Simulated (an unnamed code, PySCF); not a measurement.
Wanted: the gas-phase enthalpy of formation of C#CC=O at 298 K. Reaction (SMILES): C#CC=O + 2 C (CH4) -> C#C (C2H2) + C=O (CH2O) + CC (C2H6); bond separation energy.

Each molecule is optimised on its own at B3LYP-D3(BJ)/def2-TZVP (unnamed code). Correlated levels leave the core frozen unless marked. Open shells are spin-unrestricted. No spin-orbit coupling. Non-relativistic. CBS marks a two-point X^-3 extrapolation of the correlation energy; Hartree-Fock from the larger set. [CCSD(T)-MP2]/basis is that difference in the basis named. Unstable Hartree-Fock reference: C#CC=O. Thermal terms are rigid-rotor harmonic-oscillator values from B3LYP-D3(BJ) frequencies (PySCF) at 298.15 K and 1 atm. 1 Eh = 627.5095 kcal/mol. PBE is always shown; the other two functionals were drawn at random. The atomisation route leaves out scalar relativity and anharmonic zero-point terms, the atoms' spin-orbit terms, and in the frozen-core level the core correlation. Atomic data: G2/97 table in ASE.

Tabulated enthalpies of formation of the partners: C#C (C2H2) 54.6 kcal/mol, ATcT 1.112; C (CH4) -17.8 kcal/mol, ATcT 1.112; C=O (CH2O) -26.1 kcal/mol, ATcT 1.112; CC (C2H6) -20.0 kcal/mol, ATcT 1.112.

| level | computed ΔH of the reaction (kcal/mol) | ΔHf by atomisation and measured atoms (kcal/mol) |
|---|---|---|
| PBE/def2-TZVPD (unnamed code) | 15.7 | 2.9 |
| B3LYP-D3(BJ)/def2-TZVPD (unnamed code + dftd3) | 14.1 | 31.9 |
| PBE0-D4/def2-TZVPD (unnamed code + dftd4) | 14.1 | 27.0 |
| RI-MP2/CBS(cc-pVTZ,cc-pVQZ)+[CCSD(T)-MP2]/cc-pVTZ (unnamed code) | 11.8 | 34.2 |

Question: Derive ΔHf from the reaction at each level, and compare how far the levels part by the two routes.

Answer: 
The partners sum to 44.1 kcal/mol (products minus other reactants), so ΔHf = (44.1 - ΔH):
- PBE/def2-TZVPD: 28.4
- B3LYP-D3(BJ)/def2-TZVPD: 30.0
- PBE0-D4/def2-TZVPD: 30.0
- RI-MP2/CBS(cc-pVTZ,cc-pVQZ)+[CCSD(T)-MP2]/cc-pVTZ: 32.3
All levels span 3.9 kcal/mol by the reaction and 31.3 by atomisation; without PBE they span 2.3 and 7.2. The target has no sound value in the tables used.
